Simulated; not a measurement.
# C2O2: geometry and frequencies at several levels, part 2 of 4

Aim: geometry and frequencies at several levels, for C2O2, with the cost of each level.

Gaussian bases. Earlier steps stand in the parts before.

## Step 5: Relaxation, HF/6-31G*

File input.yaml:

```yaml
crystal:
  periodic: [false, false, false]
  atoms:
    - { symbol: C, position_ang: [-0.1441554, -0.77595298, 1.55259743] }
    - { symbol: O, position_ang: [0.59460164, -1.57627957, 1.21085451] }
    - { symbol: C, position_ang: [-0.56950353, 1.73977988, -1.66600458] }
    - { symbol: O, position_ang: [-0.04471271, 0.85833267, -1.16454736] }
basis:
  gaussian: { orbitals: "6-31G*" }
hamiltonian:
  xc: hf
relax:
  f_tol: 0.002
  max_steps: 150
```

The run is started by

```bash
$ dft run input.yaml --threads 2 --pin off --max-ram 5120MiB --backend cpu --events-out ev --progress --plain --runs-dir out
```

Standard output:

```text
Warning: RAYON_NUM_THREADS=2 ignored (pool sized by the plan → 2); use --threads N
The last accepted step is kept in <dir> (removed where the run ends without a failure and the disk answers)
Engine: dft, x86_64-unknown-linux-gnu
Functional definition: HF
  exchange = exact_x
  correlation = 0
593 factors; integrals over basis functions are off by at most 8.4e-5 eV
mean field evaluation 1: about -6132.9957 eV, gradient 3.6e1 eV
mean field evaluation 2: about -6132.9967 eV, gradient 3.6e1 eV
mean field evaluation 4: about -6135.3880 eV, gradient 2.3e0 eV
mean field evaluation 8: about -6135.4043 eV, gradient 1.9e-5 eV
mean field -6135.40426262 eV, -225.4719479249 hartree, gradient 2.4e-5 eV, S^2 0.000000; 0 other end points of the search recorded, 0 dependent functions left out
the calculation of the forces begins
reference -6135.40426262 eV, -225.4719479249 hartree; 14, 14 occupied and 46, 46 virtual orbitals, 593 factors
relax step   1: F+E_penalty+E_count = -6135.40426262 eV  Δ(F+E_penalty+E_count) = +0.000e0 eV  max|allowed force component| = 2.945e0 eV/Å  Δτ_max = 0.0000 Å  (26 SCF iters, accepted)
these checks for a lower state are left out or cut short: starts, cluster_reference, orbital_swaps, neighbouring_geometries, increment
593 factors; integrals over basis functions are off by at most 6.3e-5 eV
mean field -6135.51623521 eV, -225.4760628418 hartree, gradient 2.7e-5 eV, S^2 0.000000; 0 other end points of the search recorded, 0 dependent functions left out
the calculation of the forces begins
reference -6135.51623521 eV, -225.4760628418 hartree; 14, 14 occupied and 46, 46 virtual orbitals, 593 factors
relax step   2: F+E_penalty+E_count = -6135.51623521 eV  Δ(F+E_penalty+E_count) = -1.120e-1 eV  max|allowed force component| = 3.489e-1 eV/Å  Δτ_max = 0.1910 Å  (29 SCF iters, accepted)
these checks for a lower state are left out or cut short: starts, cluster_reference, orbital_swaps, neighbouring_geometries, increment
593 factors; integrals over basis functions are off by at most 9.6e-5 eV
mean field evaluation 16: about -6133.2126 eV, gradient 2.5e1 eV
mean field -6135.40017383 eV, -225.4717976647 hartree, gradient 2.0e-5 eV, S^2 0.000000; 0 other end points of the search recorded, 0 dependent functions left out
the calculation of the forces begins
reference -6135.40017383 eV, -225.4717976647 hartree; 14, 14 occupied and 46, 46 virtual orbitals, 593 factors
relax step   3: F+E_penalty+E_count = -6135.40017383 eV  Δ(F+E_penalty+E_count) = +1.161e-1 eV  max|allowed force component| = 3.999e0 eV/Å  Δτ_max = 0.1582 Å  (30 SCF iters, rejected (line search))
[... from here on, the SCF cycles and remarks between the steps are left out ...]
relax step   4: F+E_penalty+E_count = -6135.51810142 eV  Δ(F+E_penalty+E_count) = -1.866e-3 eV  max|allowed force component| = 1.615e-2 eV/Å  Δτ_max = 0.0363 Å  (26 SCF iters, accepted)
relax step   5: F+E_penalty+E_count = -6135.51829442 eV  Δ(F+E_penalty+E_count) = -1.930e-4 eV  max|allowed force component| = 1.559e-1 eV/Å  Δτ_max = 0.0302 Å  (24 SCF iters, accepted)
relax step   6: F+E_penalty+E_count = -6135.51858046 eV  Δ(F+E_penalty+E_count) = -2.860e-4 eV  max|allowed force component| = 3.672e-3 eV/Å  Δτ_max = 0.0141 Å  (23 SCF iters, accepted)
relax step   7: F+E_penalty+E_count = -6135.51858919 eV  Δ(F+E_penalty+E_count) = -8.727e-6 eV  max|allowed force component| = 8.029e-3 eV/Å  Δτ_max = 0.0025 Å  (23 SCF iters, accepted)
relax step   8: F+E_penalty+E_count = -6135.51861303 eV  Δ(F+E_penalty+E_count) = -2.384e-5 eV  max|allowed force component| = 9.524e-3 eV/Å  Δτ_max = 0.0044 Å  (22 SCF iters, accepted)
relax step   9: F+E_penalty+E_count = -6135.50682190 eV  Δ(F+E_penalty+E_count) = +1.179e-2 eV  max|allowed force component| = 1.410e0 eV/Å  Δτ_max = 0.1184 Å  (29 SCF iters, rejected (line search))
relax step  10: F+E_penalty+E_count = -6135.51866056 eV  Δ(F+E_penalty+E_count) = -4.753e-5 eV  max|allowed force component| = 5.555e-3 eV/Å  Δτ_max = 0.0152 Å  (23 SCF iters, accepted)
relax step  11: F+E_penalty+E_count = -6135.51501192 eV  Δ(F+E_penalty+E_count) = +3.649e-3 eV  max|allowed force component| = 8.088e-1 eV/Å  Δτ_max = 0.0969 Å  (30 SCF iters, rejected (line search))
relax step  12: F+E_penalty+E_count = -6135.51869107 eV  Δ(F+E_penalty+E_count) = -3.051e-5 eV  max|allowed force component| = 1.805e-2 eV/Å  Δτ_max = 0.0214 Å  (23 SCF iters, accepted)
relax step  13: F+E_penalty+E_count = -6135.51866936 eV  Δ(F+E_penalty+E_count) = +2.171e-5 eV  max|allowed force component| = 1.159e-1 eV/Å  Δτ_max = 0.0411 Å  (23 SCF iters, rejected (line search))
relax step  14: F+E_penalty+E_count = -6135.51875375 eV  Δ(F+E_penalty+E_count) = -6.268e-5 eV  max|allowed force component| = 1.863e-2 eV/Å  Δτ_max = 0.0200 Å  (23 SCF iters, accepted)
relax step  15: F+E_penalty+E_count = -6135.51874940 eV  Δ(F+E_penalty+E_count) = +4.342e-6 eV  max|allowed force component| = 8.997e-2 eV/Å  Δτ_max = 0.0244 Å  (22 SCF iters, rejected (line search))
relax step  16: F+E_penalty+E_count = -6135.51878131 eV  Δ(F+E_penalty+E_count) = -2.756e-5 eV  max|allowed force component| = 2.256e-2 eV/Å  Δτ_max = 0.0119 Å  (23 SCF iters, accepted)
relax step  17: F+E_penalty+E_count = -6135.51879911 eV  Δ(F+E_penalty+E_count) = -1.780e-5 eV  max|allowed force component| = 3.712e-2 eV/Å  Δτ_max = 0.0120 Å  (23 SCF iters, accepted)
relax step  18: F+E_penalty+E_count = -6135.51881583 eV  Δ(F+E_penalty+E_count) = -1.672e-5 eV  max|allowed force component| = 5.055e-2 eV/Å  Δτ_max = 0.0121 Å  (23 SCF iters, accepted)
relax step  19: F+E_penalty+E_count = -6135.51884046 eV  Δ(F+E_penalty+E_count) = -2.463e-5 eV  max|allowed force component| = 4.609e-2 eV/Å  Δτ_max = 0.0104 Å  (23 SCF iters, accepted)
relax step  20: F+E_penalty+E_count = -6135.51886650 eV  Δ(F+E_penalty+E_count) = -2.604e-5 eV  max|allowed force component| = 5.461e-2 eV/Å  Δτ_max = 0.0137 Å  (23 SCF iters, accepted)
relax step  21: F+E_penalty+E_count = -6135.51889109 eV  Δ(F+E_penalty+E_count) = -2.459e-5 eV  max|allowed force component| = 6.107e-2 eV/Å  Δτ_max = 0.0138 Å  (23 SCF iters, accepted)
relax step  22: F+E_penalty+E_count = -6135.51892810 eV  Δ(F+E_penalty+E_count) = -3.701e-5 eV  max|allowed force component| = 4.436e-2 eV/Å  Δτ_max = 0.0098 Å  (23 SCF iters, accepted)
relax step  23: F+E_penalty+E_count = -6135.51896425 eV  Δ(F+E_penalty+E_count) = -3.615e-5 eV  max|allowed force component| = 4.923e-2 eV/Å  Δτ_max = 0.0175 Å  (23 SCF iters, accepted)
relax step  24: F+E_penalty+E_count = -6135.51900357 eV  Δ(F+E_penalty+E_count) = -3.931e-5 eV  max|allowed force component| = 5.426e-2 eV/Å  Δτ_max = 0.0157 Å  (23 SCF iters, accepted)
relax step  25: F+E_penalty+E_count = -6135.51904471 eV  Δ(F+E_penalty+E_count) = -4.114e-5 eV  max|allowed force component| = 5.230e-2 eV/Å  Δτ_max = 0.0157 Å  (23 SCF iters, accepted)
relax step  26: F+E_penalty+E_count = -6135.51909170 eV  Δ(F+E_penalty+E_count) = -4.700e-5 eV  max|allowed force component| = 3.477e-2 eV/Å  Δτ_max = 0.0125 Å  (23 SCF iters, accepted)
relax step  27: F+E_penalty+E_count = -6135.51912297 eV  Δ(F+E_penalty+E_count) = -3.126e-5 eV  max|allowed force component| = 6.992e-2 eV/Å  Δτ_max = 0.0214 Å  (22 SCF iters, accepted)
relax step  28: F+E_penalty+E_count = -6135.51919298 eV  Δ(F+E_penalty+E_count) = -7.001e-5 eV  max|allowed force component| = 3.506e-2 eV/Å  Δτ_max = 0.0163 Å  (23 SCF iters, accepted)
relax step  29: F+E_penalty+E_count = -6135.51922441 eV  Δ(F+E_penalty+E_count) = -3.143e-5 eV  max|allowed force component| = 4.599e-2 eV/Å  Δτ_max = 0.0156 Å  (22 SCF iters, accepted)
relax step  30: F+E_penalty+E_count = -6135.51927436 eV  Δ(F+E_penalty+E_count) = -4.996e-5 eV  max|allowed force component| = 6.000e-2 eV/Å  Δτ_max = 0.0183 Å  (23 SCF iters, accepted)
relax step  31: F+E_penalty+E_count = -6135.51932473 eV  Δ(F+E_penalty+E_count) = -5.037e-5 eV  max|allowed force component| = 5.292e-2 eV/Å  Δτ_max = 0.0137 Å  (23 SCF iters, accepted)
relax step  32: F+E_penalty+E_count = -6135.51937194 eV  Δ(F+E_penalty+E_count) = -4.722e-5 eV  max|allowed force component| = 5.922e-2 eV/Å  Δτ_max = 0.0173 Å  (23 SCF iters, accepted)
relax step  33: F+E_penalty+E_count = -6135.51942282 eV  Δ(F+E_penalty+E_count) = -5.087e-5 eV  max|allowed force component| = 6.309e-2 eV/Å  Δτ_max = 0.0165 Å  (23 SCF iters, accepted)
relax step  34: F+E_penalty+E_count = -6135.51947694 eV  Δ(F+E_penalty+E_count) = -5.412e-5 eV  max|allowed force component| = 6.102e-2 eV/Å  Δτ_max = 0.0169 Å  (23 SCF iters, accepted)
relax step  35: F+E_penalty+E_count = -6135.51954009 eV  Δ(F+E_penalty+E_count) = -6.315e-5 eV  max|allowed force component| = 3.208e-2 eV/Å  Δτ_max = 0.0141 Å  (23 SCF iters, accepted)
relax step  36: F+E_penalty+E_count = -6135.51957604 eV  Δ(F+E_penalty+E_count) = -3.595e-5 eV  max|allowed force component| = 9.015e-2 eV/Å  Δτ_max = 0.0214 Å  (23 SCF iters, accepted)
relax step  37: F+E_penalty+E_count = -6135.51964385 eV  Δ(F+E_penalty+E_count) = -6.781e-5 eV  max|allowed force component| = 7.855e-2 eV/Å  Δτ_max = 0.0187 Å  (23 SCF iters, accepted)
relax step  38: F+E_penalty+E_count = -6135.51973208 eV  Δ(F+E_penalty+E_count) = -8.823e-5 eV  max|allowed force component| = 3.834e-3 eV/Å  Δτ_max = 0.0189 Å  (23 SCF iters, accepted)
relax step  39: F+E_penalty+E_count = -6135.50386831 eV  Δ(F+E_penalty+E_count) = +1.586e-2 eV  max|allowed force component| = 1.826e0 eV/Å  Δτ_max = 0.0916 Å  (29 SCF iters, rejected (line search))
relax step  40: F+E_penalty+E_count = -6135.51976868 eV  Δ(F+E_penalty+E_count) = -3.661e-5 eV  max|allowed force component| = 1.441e-2 eV/Å  Δτ_max = 0.0108 Å  (23 SCF iters, accepted)
relax step  41: F+E_penalty+E_count = -6135.51916882 eV  Δ(F+E_penalty+E_count) = +5.999e-4 eV  max|allowed force component| = 3.960e-1 eV/Å  Δτ_max = 0.0396 Å  (27 SCF iters, rejected (line search))
relax step  42: F+E_penalty+E_count = -6135.51978444 eV  Δ(F+E_penalty+E_count) = -1.575e-5 eV  max|allowed force component| = 1.584e-2 eV/Å  Δτ_max = 0.0053 Å  (23 SCF iters, accepted)
relax step  43: F+E_penalty+E_count = -6135.51980181 eV  Δ(F+E_penalty+E_count) = -1.737e-5 eV  max|allowed force component| = 1.114e-1 eV/Å  Δτ_max = 0.0226 Å  (23 SCF iters, accepted)
relax step  44: F+E_penalty+E_count = -6135.51988792 eV  Δ(F+E_penalty+E_count) = -8.611e-5 eV  max|allowed force component| = 4.930e-2 eV/Å  Δτ_max = 0.0089 Å  (23 SCF iters, accepted)
relax step  45: F+E_penalty+E_count = -6135.51991179 eV  Δ(F+E_penalty+E_count) = -2.387e-5 eV  max|allowed force component| = 1.499e-2 eV/Å  Δτ_max = 0.0042 Å  (22 SCF iters, accepted)
relax step  46: F+E_penalty+E_count = -6135.51991986 eV  Δ(F+E_penalty+E_count) = -8.070e-6 eV  max|allowed force component| = 2.967e-3 eV/Å  Δτ_max = 0.0022 Å  (23 SCF iters, accepted)
relax step  47: F+E_penalty+E_count = -6135.51983150 eV  Δ(F+E_penalty+E_count) = +8.837e-5 eV  max|allowed force component| = 2.189e-1 eV/Å  Δτ_max = 0.0360 Å  (24 SCF iters, rejected (line search))
relax step  48: F+E_penalty+E_count = -6135.51997128 eV  Δ(F+E_penalty+E_count) = -5.142e-5 eV  max|allowed force component| = 1.156e-3 eV/Å  Δτ_max = 0.0147 Å  (23 SCF iters, accepted)
relax step  49: F+E_penalty+E_count = -6135.51768484 eV  Δ(F+E_penalty+E_count) = +2.286e-3 eV  max|allowed force component| = 7.603e-1 eV/Å  Δτ_max = 0.0566 Å  (29 SCF iters, rejected (line search))
relax step  50: F+E_penalty+E_count = -6135.52000720 eV  Δ(F+E_penalty+E_count) = -3.591e-5 eV  max|allowed force component| = 1.135e-2 eV/Å  Δτ_max = 0.0148 Å  (23 SCF iters, accepted)
relax step  51: F+E_penalty+E_count = -6135.51967859 eV  Δ(F+E_penalty+E_count) = +3.286e-4 eV  max|allowed force component| = 2.950e-1 eV/Å  Δτ_max = 0.0421 Å  (23 SCF iters, rejected (line search))
relax step  52: F+E_penalty+E_count = -6135.52004591 eV  Δ(F+E_penalty+E_count) = -3.871e-5 eV  max|allowed force component| = 5.993e-2 eV/Å  Δτ_max = 0.0176 Å  (23 SCF iters, accepted)
relax step  53: F+E_penalty+E_count = -6135.52004592 eV  Δ(F+E_penalty+E_count) = -1.003e-8 eV  max|allowed force component| = 1.442e-1 eV/Å  Δτ_max = 0.0203 Å  (23 SCF iters, accepted)
relax step  54: F+E_penalty+E_count = -6135.52021387 eV  Δ(F+E_penalty+E_count) = -1.680e-4 eV  max|allowed force component| = 2.000e-2 eV/Å  Δτ_max = 0.0237 Å  (23 SCF iters, accepted)
relax step  55: F+E_penalty+E_count = -6135.52026045 eV  Δ(F+E_penalty+E_count) = -4.658e-5 eV  max|allowed force component| = 3.647e-2 eV/Å  Δτ_max = 0.0140 Å  (23 SCF iters, accepted)
relax step  56: F+E_penalty+E_count = -6135.51711199 eV  Δ(F+E_penalty+E_count) = +3.148e-3 eV  max|allowed force component| = 9.245e-1 eV/Å  Δτ_max = 0.0607 Å  (29 SCF iters, rejected (line search))
relax step  57: F+E_penalty+E_count = -6135.52028120 eV  Δ(F+E_penalty+E_count) = -2.075e-5 eV  max|allowed force component| = 1.434e-2 eV/Å  Δτ_max = 0.0041 Å  (22 SCF iters, accepted)
relax step  58: F+E_penalty+E_count = -6135.52032407 eV  Δ(F+E_penalty+E_count) = -4.286e-5 eV  max|allowed force component| = 1.263e-1 eV/Å  Δτ_max = 0.0323 Å  (23 SCF iters, accepted)
relax step  59: F+E_penalty+E_count = -6135.52038231 eV  Δ(F+E_penalty+E_count) = -5.824e-5 eV  max|allowed force component| = 1.293e-1 eV/Å  Δτ_max = 0.0186 Å  (23 SCF iters, accepted)
relax step  60: F+E_penalty+E_count = -6135.52050039 eV  Δ(F+E_penalty+E_count) = -1.181e-4 eV  max|allowed force component| = 1.749e-3 eV/Å  Δτ_max = 0.0157 Å  (23 SCF iters, accepted)
relax step  61: F+E_penalty+E_count = -6135.52056573 eV  Δ(F+E_penalty+E_count) = -6.534e-5 eV  max|allowed force component| = 5.980e-2 eV/Å  Δτ_max = 0.0277 Å  (23 SCF iters, accepted)
relax step  62: F+E_penalty+E_count = -6135.52045785 eV  Δ(F+E_penalty+E_count) = +1.079e-4 eV  max|allowed force component| = 2.450e-1 eV/Å  Δτ_max = 0.0321 Å  (23 SCF iters, rejected (line search))
relax step  63: F+E_penalty+E_count = -6135.52063337 eV  Δ(F+E_penalty+E_count) = -6.763e-5 eV  max|allowed force component| = 5.965e-2 eV/Å  Δτ_max = 0.0157 Å  (23 SCF iters, accepted)
relax step  64: F+E_penalty+E_count = -6135.52068810 eV  Δ(F+E_penalty+E_count) = -5.473e-5 eV  max|allowed force component| = 5.211e-3 eV/Å  Δτ_max = 0.0112 Å  (23 SCF iters, accepted)
relax step  65: F+E_penalty+E_count = -6135.51947969 eV  Δ(F+E_penalty+E_count) = +1.208e-3 eV  max|allowed force component| = 5.841e-1 eV/Å  Δτ_max = 0.0637 Å  (29 SCF iters, rejected (line search))
relax step  66: F+E_penalty+E_count = -6135.52070372 eV  Δ(F+E_penalty+E_count) = -1.562e-5 eV  max|allowed force component| = 1.451e-2 eV/Å  Δτ_max = 0.0043 Å  (23 SCF iters, accepted)
relax step  67: F+E_penalty+E_count = -6135.52077985 eV  Δ(F+E_penalty+E_count) = -7.613e-5 eV  max|allowed force component| = 6.777e-2 eV/Å  Δτ_max = 0.0279 Å  (23 SCF iters, accepted)
relax step  68: F+E_penalty+E_count = -6135.52051252 eV  Δ(F+E_penalty+E_count) = +2.673e-4 eV  max|allowed force component| = 3.249e-1 eV/Å  Δτ_max = 0.0319 Å  (23 SCF iters, rejected (line search))
relax step  69: F+E_penalty+E_count = -6135.52086675 eV  Δ(F+E_penalty+E_count) = -8.690e-5 eV  max|allowed force component| = 9.763e-3 eV/Å  Δτ_max = 0.0159 Å  (23 SCF iters, accepted)
relax step  70: F+E_penalty+E_count = -6135.52000518 eV  Δ(F+E_penalty+E_count) = +8.616e-4 eV  max|allowed force component| = 5.162e-1 eV/Å  Δτ_max = 0.0551 Å  (29 SCF iters, rejected (line search))
relax step  71: F+E_penalty+E_count = -6135.52087998 eV  Δ(F+E_penalty+E_count) = -1.323e-5 eV  max|allowed force component| = 1.522e-3 eV/Å  Δτ_max = 0.0032 Å  (23 SCF iters, accepted)
relax step  72: F+E_penalty+E_count = -6135.52092702 eV  Δ(F+E_penalty+E_count) = -4.704e-5 eV  max|allowed force component| = 1.273e-1 eV/Å  Δτ_max = 0.0274 Å  (23 SCF iters, accepted)
relax step  73: F+E_penalty+E_count = -6135.52099688 eV  Δ(F+E_penalty+E_count) = -6.986e-5 eV  max|allowed force component| = 1.428e-1 eV/Å  Δτ_max = 0.0212 Å  (23 SCF iters, accepted)
relax step  74: F+E_penalty+E_count = -6135.52117048 eV  Δ(F+E_penalty+E_count) = -1.736e-4 eV  max|allowed force component| = 2.003e-3 eV/Å  Δτ_max = 0.0234 Å  (23 SCF iters, accepted)
these checks for a lower state are left out or cut short: starts, cluster_reference, orbital_swaps, neighbouring_geometries, increment
593 factors; integrals over basis functions are off by at most 6.0e-4 eV
mean field -6135.52118229 eV, -225.4762446437 hartree, gradient 2.7e-5 eV, S^2 0.000000; 0 other end points of the search recorded, 0 dependent functions left out
the calculation of the forces begins
reference -6135.52118229 eV, -225.4762446437 hartree; 14, 14 occupied and 46, 46 virtual orbitals, 593 factors
relax step  75: F+E_penalty+E_count = -6135.52118229 eV  Δ(F+E_penalty+E_count) = -1.181e-5 eV  max|allowed force component| = 1.780e-3 eV/Å  Δτ_max = 0.0038 Å  (23 SCF iters, accepted)
593 factors; integrals over basis functions are off by at most 6.0e-4 eV
mean field -6135.52118229 eV, -225.4762446437 hartree, gradient 2.7e-5 eV, S^2 0.000000; 1 other end points of the search recorded, 0 dependent functions left out
the calculation of the forces begins
reference -6135.52118229 eV, -225.4762446437 hartree; 14, 14 occupied and 46, 46 virtual orbitals, 593 factors
Total energy: -6135.52118229 eV, -225.4762446437 hartree
Atom 0 at    -0.075718    -0.988203     1.776063 Å, force     0.000030    -0.000417     0.000613 eV/Å
Atom 1 at     0.575267    -1.418447     0.980986 Å, force    -0.000139     0.001134    -0.001533 eV/Å
Atom 2 at    -0.129788     1.359198    -1.930191 Å, force     0.000606    -0.001780     0.001511 eV/Å
Atom 3 at    -0.533531     1.293331    -0.893959 Å, force    -0.000497     0.001062    -0.000591 eV/Å
Dipole moment:    -0.013617     0.030021    -0.017681 e Å
```

Run time: 24 s. Hardware: 2 threads of Oxide Virtual Turin-like (Zen 5), shared host; peak memory 0.1 GiB.

Relaxation path:

| step | energy from step 1 (eV) | largest force component (eV/Å) |
| --- | --- | --- |
| 1 | 0.0000 | 2.9447 |
| 2 | -0.1120 | 0.3489 |
| 3 | 0.0041 | 3.9985 |
| 4 | -0.1138 | 0.0161 |
| 5 | -0.1140 | 0.1559 |
| 6 | -0.1143 | 0.0037 |
| 7 | -0.1143 | 0.0080 |
| 8 | -0.1143 | 0.0095 |
| 9 | -0.1026 | 1.4097 |
| 10 | -0.1144 | 0.0056 |
| 11 | -0.1107 | 0.8088 |
| 12 | -0.1144 | 0.0181 |
| 13 | -0.1144 | 0.1159 |
| 14 | -0.1145 | 0.0186 |
| 15 | -0.1145 | 0.0900 |
| 16 | -0.1145 | 0.0226 |
| 17 | -0.1145 | 0.0371 |
| 18 | -0.1146 | 0.0505 |
| 19 | -0.1146 | 0.0461 |
| 20 | -0.1146 | 0.0546 |
| 21 | -0.1146 | 0.0611 |
| 22 | -0.1147 | 0.0444 |
| 23 | -0.1147 | 0.0492 |
| 24 | -0.1147 | 0.0543 |
| 25 | -0.1148 | 0.0523 |
| 26 | -0.1148 | 0.0348 |
| 27 | -0.1149 | 0.0699 |
| 28 | -0.1149 | 0.0351 |
| 29 | -0.1150 | 0.0460 |
| 30 | -0.1150 | 0.0600 |
| 31 | -0.1151 | 0.0529 |
| 32 | -0.1151 | 0.0592 |
| 33 | -0.1152 | 0.0631 |
| 34 | -0.1152 | 0.0610 |
| 35 | -0.1153 | 0.0321 |
| 36 | -0.1153 | 0.0902 |
| 37 | -0.1154 | 0.0786 |
| 38 | -0.1155 | 0.0038 |
| 39 | -0.0996 | 1.8258 |
| 40 | -0.1155 | 0.0144 |
| 41 | -0.1149 | 0.3960 |
| 42 | -0.1155 | 0.0158 |
| 43 | -0.1155 | 0.1114 |
| 44 | -0.1156 | 0.0493 |
| 45 | -0.1156 | 0.0150 |
| 46 | -0.1157 | 0.0030 |
| 47 | -0.1156 | 0.2189 |
| 48 | -0.1157 | 0.0012 |
| 49 | -0.1134 | 0.7603 |
| 50 | -0.1157 | 0.0114 |
| 51 | -0.1154 | 0.2950 |
| 52 | -0.1158 | 0.0599 |
| 53 | -0.1158 | 0.1442 |
| 54 | -0.1160 | 0.0200 |
| 55 | -0.1160 | 0.0365 |
| 56 | -0.1128 | 0.9245 |
| 57 | -0.1160 | 0.0143 |
| 58 | -0.1161 | 0.1263 |
| 59 | -0.1161 | 0.1293 |
| 60 | -0.1162 | 0.0017 |
| 61 | -0.1163 | 0.0598 |
| 62 | -0.1162 | 0.2450 |
| 63 | -0.1164 | 0.0596 |
| 64 | -0.1164 | 0.0052 |
| 65 | -0.1152 | 0.5841 |
| 66 | -0.1164 | 0.0145 |
| 67 | -0.1165 | 0.0678 |
| 68 | -0.1163 | 0.3249 |
| 69 | -0.1166 | 0.0098 |
| 70 | -0.1157 | 0.5162 |
| 71 | -0.1166 | 0.0015 |
| 72 | -0.1167 | 0.1273 |
| 73 | -0.1167 | 0.1428 |
| 74 | -0.1169 | 0.0020 |
| 75 | -0.1169 | 0.0018 |

Step 1 is the start. Steps 3, 9, 11, 13, 15, 39, 41, 47 and more were tried and not accepted.

Before: Bond lengths: C1–O2 1.142 Å, C3–O4 1.142 Å.

After: Bond lengths: C1–O2 1.114 Å, C3–O4 1.114 Å.

## Step 6: Frequencies, HF/6-31G*

File input.yaml:

```yaml
crystal:
  periodic: [false, false, false]
  atoms:
    - { symbol: C, position_ang: [-0.07571816, -0.98820266, 1.77606332] }
    - { symbol: O, position_ang: [0.57526687, -1.41844682, 0.98098647] }
    - { symbol: C, position_ang: [-0.12978807, 1.35919826, -1.93019074] }
    - { symbol: O, position_ang: [-0.53353064, 1.29333122, -0.89395905] }
basis:
  gaussian: { orbitals: "6-31G*" }
hamiltonian:
  xc: hf
phonons: {}
```

The run is started by

```bash
$ dft run input.yaml --threads 2 --pin off --max-ram 5120MiB --backend cpu --events-out ev --progress --plain --runs-dir out
```

Standard output, cut to the lines that bear on the results:

```text
Warning: RAYON_NUM_THREADS=2 ignored (pool sized by the plan → 2); use --threads N
[...]
[... 1 set-up line as earlier in the session ...]
[...]
589 factors; integrals over basis functions are off by at most 1.8e-4 eV
[...]
mean field -6135.52116025 eV, -225.4762438337 hartree, gradient 1.9e-5 eV, S^2 0.000000; 0 other end points of the search recorded, 0 dependent functions left out
[...]
reference -6135.52116025 eV, -225.4762438337 hartree; 14, 14 occupied and 46, 46 virtual orbitals, 589 factors
[...]
589 factors; integrals over basis functions are off by at most 1.8e-4 eV
[...]
WARN: phonons: 4 modes above zero are rigid motions of the cell's bodies and no vibrations: the zero-point energy, free energy, entropy and heat capacity leave them out. With what each would have added to F at 1000 K, by the weight of its row in the mesh: 0.00 cm⁻¹ (-1.433 eV; rigid [...]
WARN: phonons: modes at or below zero, which the zero-point energy, F, S and C_V leave out: 1, the lowest at -6.58 cm⁻¹. A minimum has none, and a first-order saddle one
Total energy: -6135.52116025 eV, -225.4762438337 hartree
Atom 0 at    -0.075718    -0.988203     1.776063 Å, force     0.000026    -0.000416     0.000623 eV/Å
Atom 1 at     0.575267    -1.418447     0.980986 Å, force    -0.000139     0.001144    -0.001551 eV/Å
Atom 2 at    -0.129788     1.359198    -1.930191 Å, force     0.000607    -0.001785     0.001518 eV/Å
Atom 3 at    -0.533531     1.293331    -0.893959 Å, force    -0.000494     0.001057    -0.000589 eV/Å
Dipole moment:    -0.013618     0.030021    -0.017681 e Å
Vibrations: -6.58 21.88 46.64 51.25 2435.23 2436.33 cm⁻¹, zero-point energy 0.309423 eV
```

It took 7.8 s on 2 threads of Oxide Virtual Turin-like (Zen 5), shared host; peak memory 0.1 GiB.

Harmonic frequencies (cm⁻¹; negative: imaginary): -7, 22, 47, 51, 2435, 2436.

[end of part 2 of 4]
